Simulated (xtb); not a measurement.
# C3H4ClF (SMILES C/C(F)=C/Cl) at GFN2-xTB

Aim: the vertical ionisation energy of C3H4ClF at GFN2-xTB, from 2 runs. 

Program for the calculation: xtb 6.7.1.

12 further runs of the same task are left out: 12 set aside as unsound or not needed.

## 1. The molecule

C3H4ClF: 9 atoms, total charge 0, spin state singlet. As SMILES, `C/C(F)=C/Cl`. Geometry: relaxed at GFN2-xTB.

Bond lengths: C1–C2 1.495 Å, C2–F3 1.348 Å, C2–C4 1.326 Å, C4–Cl5 1.719 Å, C1–H6 1.088 Å, C1–H7 1.086 Å, C1–H8 1.088 Å, C4–H9 1.077 Å. Some angles: C1–C2–F3 113.9°, C1–C2–C4 125.7°, F3–C2–C4 120.4°, C2–C4–Cl5 124.0°, C2–C1–H6 110.7°, C2–C1–H7 109.0°, C2–C1–H8 110.8°, C2–C4–H9 120.9°, Cl5–C4–H9 115.1°, H6–C1–H7 108.9°.

## 2. Energy and gradient at GFN2-xTB

The input, mol.coord:

```
$coord
      0.349013517957     -2.258317205234      0.142182993617  c
      0.571868919834      0.498963285946     -0.428608782326  c
      2.644274868928      1.110554248920     -1.778251180534  f
     -1.049818451275      2.273718473150      0.279641671922  c
     -0.710272461202      5.428578443690     -0.419821555847  cl
      0.400470760331     -2.588622434557      2.170955166493  h
      1.917675174009     -3.251954098824     -0.733686167886  h
     -1.415556045435     -3.014491114003     -0.592731496250  h
     -2.707675180409      1.801570400912      1.360281556289  h
$end
```

Started as:

```console
xtb --json --grad -P 1 -- mol.coord > out.txt 2> xtb.err
```

What it wrote:

```text
* xtb version 6.7.1
[...]
          :  # basis functions                  30          :
[...]
          :  # electrons                        30          :
[...]
          :  Hamiltonian                  GFN2-xTB          :
[...]
          :  net charge                          0          :
          :  unpaired electrons                  0          :
[...]
   *** convergence criteria satisfied after 12 iterations ***
[...]
         ::                     SUMMARY                     ::
         :::::::::::::::::::::::::::::::::::::::::::::::::::::
         :: total energy             -17.715631779984 Eh    ::
         :: gradient norm              0.000530783177 Eh/a0 ::
         :: HOMO-LUMO gap              4.498297360436 eV    ::
         ::.................................................::
         :: SCC energy               -17.869489502628 Eh    ::
         :: -> isotropic ES            0.015826737756 Eh    ::
         :: -> anisotropic ES         -0.000057565471 Eh    ::
         :: -> anisotropic XC          0.001104983505 Eh    ::
         :: -> dispersion             -0.004592654090 Eh    ::
         :: repulsion energy           0.153857722644 Eh    ::
         :: add. restraining           0.000000000000 Eh    ::
         :: total charge               0.000000000000 e     ::
         :::::::::::::::::::::::::::::::::::::::::::::::::::::
[...]
        15        2.0000           -0.3999245             -10.8825 (HOMO)
        16                         -0.2346151              -6.3842 (LUMO)
[...]
     #   Z          covCN         q      C6AA      α(0)
     1   6 c        3.756    -0.128    23.019     6.841
     2   6 c        2.780     0.160    24.524     8.111
     3   9 f        0.788    -0.205    11.283     3.968
     4   6 c        2.804     0.010    27.770     8.633
     5  17 cl       0.930    -0.139   103.471    15.562
     6   1 h        0.925     0.070     2.082     2.257
     7   1 h        0.925     0.084     1.942     2.179
     8   1 h        0.925     0.069     2.092     2.262
     9   1 h        0.926     0.078     2.004     2.214
[...]
     #   Z sym  total        # sym  WBO       # sym  WBO       # sym  WBO
 ---------------------------------------------------------------------------
     1   6 c    3.988 --     2 c    1.016     7 h    0.980     8 h    0.969
                             6 h    0.968
     2   6 c    3.892 --     4 c    1.805     1 c    1.016     3 f    0.973
     3   9 f    1.114 --     2 c    0.973
     4   6 c    3.914 --     2 c    1.805     5 cl   1.006     9 h    0.964
     5  17 cl   1.142 --     4 c    1.006
     6   1 h    0.995 --     1 c    0.968
     7   1 h    0.993 --     1 c    0.980
     8   1 h    0.995 --     1 c    0.969
     9   1 h    0.994 --     4 c    0.964
 ---------------------------------------------------------------------------
[...]
molecular dipole:
                 x           y           z       tot (Debye)
 q only:       -0.527      -1.109       0.494
   full:       -0.555      -0.952       0.487       3.062
molecular quadrupole (traceless):
[...]
          | TOTAL ENERGY              -17.715631779984 Eh   |
          | GRADIENT NORM               0.000530783177 Eh/α |
          | HOMO-LUMO GAP               4.498297360436 eV   |
           -------------------------------------------------
[...]
```

Standard error:

```text
normal termination of xtb
```

Run time: 0.075 s. Hardware: 1 thread of Intel Xeon Platinum 8259CL at 2.50GHz (Skylake/Cascade Lake), shared host.

## 3. The doublet cation at the same level

The input, input.xyz:

```xyz
9

C      0.184690    -1.195050     0.075240
C      0.302620     0.264040    -0.226810
F      1.399290     0.587680    -0.941010
C     -0.555540     1.203200     0.147980
Cl    -0.375860     2.872680    -0.222160
H      0.211920    -1.369840     1.148820
H      1.014790    -1.720860    -0.388250
H     -0.749080    -1.595200    -0.313660
H     -1.432840     0.953350     0.719830
```

Started as:

```console
xtb input.xyz --chrg 1 -u 1 --grad --json > run.log
```

What it wrote, cut to the lines that bear on the results:

```text
* xtb version 6.7.1
[...]
          :  # basis functions                  30          :
[...]
          :  # electrons                        29          :
[...]
          :  Hamiltonian                  GFN2-xTB          :
[...]
          :  net charge                          1          :
          :  unpaired electrons                  1          :
[...]
   *** convergence criteria satisfied after 14 iterations ***
[...]
         ::                     SUMMARY                     ::
         :::::::::::::::::::::::::::::::::::::::::::::::::::::
         :: total energy             -17.197785329858 Eh    ::
         :: gradient norm              0.105875164759 Eh/a0 ::
         :: HOMO-LUMO gap              4.396630207809 eV    ::
         ::.................................................::
         :: SCC energy               -17.351643052507 Eh    ::
         :: -> isotropic ES            0.119241897714 Eh    ::
         :: -> anisotropic ES         -0.016326153373 Eh    ::
         :: -> anisotropic XC         -0.001784573235 Eh    ::
         :: -> dispersion             -0.003956151312 Eh    ::
         :: repulsion energy           0.153857722648 Eh    ::
         :: add. restraining           0.000000000000 Eh    ::
         :: total charge               1.000000000000 e     ::
         :::::::::::::::::::::::::::::::::::::::::::::::::::::
[...]
        15        1.0000           -0.6350054             -17.2794 (HOMO)
        16                         -0.4734322             -12.8827 (LUMO)
[...]
molecular dipole:
                 x           y           z       tot (Debye)
 q only:       -0.736       0.635       0.356
   full:       -0.762       1.294       0.270       3.878
molecular quadrupole (traceless):
[...]
          | TOTAL ENERGY              -17.197785329858 Eh   |
          | GRADIENT NORM               0.105875164759 Eh/α |
          | HOMO-LUMO GAP               4.396630207809 eV   |
           -------------------------------------------------
[...]
```

Standard error:

```text
normal termination of xtb
```

It took 0.047 s on 1 thread of Intel Xeon Platinum 8259CL at 2.50GHz (Skylake/Cascade Lake), shared host.

## 4. Summary of results

Level: GFN2-xTB.

| quantity | value |
| --- | --- |
| singlet C3H4ClF: total energy | -17.71563 Eh |
| singlet C3H4ClF: dipole moment | 3.06 D |
| singlet C3H4ClF: HOMO energy | -10.88 eV |
| singlet C3H4ClF: LUMO energy | -6.38 eV |
| singlet C3H4ClF: HOMO–LUMO gap | 4.50 eV |
| singlet C3H4ClF: dispersion energy | -12.06 kJ/mol |
| singlet C3H4ClF: largest force on an atom | 0.018 eV/Å |
| singlet C3H4ClF: mean polarisability (D4 model) | 52.0 bohr³ |
| doublet cation: total energy | -17.19779 Eh |
| doublet cation: HOMO energy (partly filled) | -17.28 eV |
| doublet cation: LUMO energy | -12.88 eV |
| doublet cation: dispersion energy | -10.39 kJ/mol |
| doublet cation: largest force on an atom | 3.843 eV/Å |
| doublet cation: mean polarisability (D4 model) | 48.6 bohr³ |
| vertical ionisation energy (to the doublet cation) | 14.091 eV |

What this shows: The vertical ionisation energy comes to 14.09 eV (325 kcal/mol). xTB total energies overstate such differences by several eV unless an empirical shift is taken off; none is applied here. Mulliken charges (doublet cation) run from -0.15 on C1 to +0.24 on Cl5.
